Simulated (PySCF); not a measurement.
Lewis adducts of In(H)3. Gas-phase values, no solvent. One relaxed conformer stands for each flexible species; it need not be the lowest. Strings in code marks are SMILES.

The S1 excitation (TDA) from two functionals at the same geometries (PBE0-D4/def2-SVP), both in PySCF: PBE-D3(BJ)/def2-TZVP and PBE0-D4/def2-TZVP. Excitations are Tamm–Dancoff values on a coarser integration grid. The basis has no diffuse functions, so Rydberg states are missing or too high.

```json
[
 {"species": "adduct with N(CH3)3 ([In(H)3(N(CH3)3)])", "PBE0-D4/def2-TZVP (eV)": "6.03"},
 {"species": "free base O(CH3)2 (`COC`)", "PBE0-D4/def2-TZVP (eV)": "7.40"},
 {"species": "adduct with CO", "PBE0-D4/def2-TZVP (eV)": "4.97"},
 {"species": "adduct with NCH ([In(H)3(NCH)])", "PBE0-D4/def2-TZVP (eV)": "5.40"},
 {"species": "free base NCH (`C#N`)", "PBE0-D4/def2-TZVP (eV)": "7.85"},
 {"species": "adduct with CH3CN ([In(H)3(CH3CN)])", "PBE0-D4/def2-TZVP (eV)": "5.79"},
 {"species": "free base CH3CN (`C(C)#N`)", "PBE0-D4/def2-TZVP (eV)": "7.77"},
 {"species": "adduct with H2S ([In(H)3(H2S)])", "PBE0-D4/def2-TZVP (eV)": "5.66"},
 {"species": "free base CH3OH (`OC`)", "PBE0-D4/def2-TZVP (eV)": "7.21"},
 {"species": "free base S(CH3)2 (`CSC`)", "PBE0-D4/def2-TZVP (eV)": "5.52"}
]
```

Question: What does PBE-D3(BJ)/def2-TZVP give for each?

Answer: 
- adduct with N(CH3)3 ([In(H)3(N(CH3)3)]): 5.47
- free base O(CH3)2 (`COC`): 6.48
- adduct with CO: 3.79
- adduct with NCH ([In(H)3(NCH)]): 4.13
- free base NCH (`C#N`): 8.07
- adduct with CH3CN ([In(H)3(CH3CN)]): 4.52
- free base CH3CN (`C(C)#N`): 7.80
- adduct with H2S ([In(H)3(H2S)]): 4.98
- free base CH3OH (`OC`): 6.51
- free base S(CH3)2 (`CSC`): 5.22
Over these rows, drawn at random from the members with no instability flagged (it was tested for open shells, ions and some series alone), PBE minus PBE0-D4: mean -0.66 eV, from -1.27 eV to +0.22 eV.
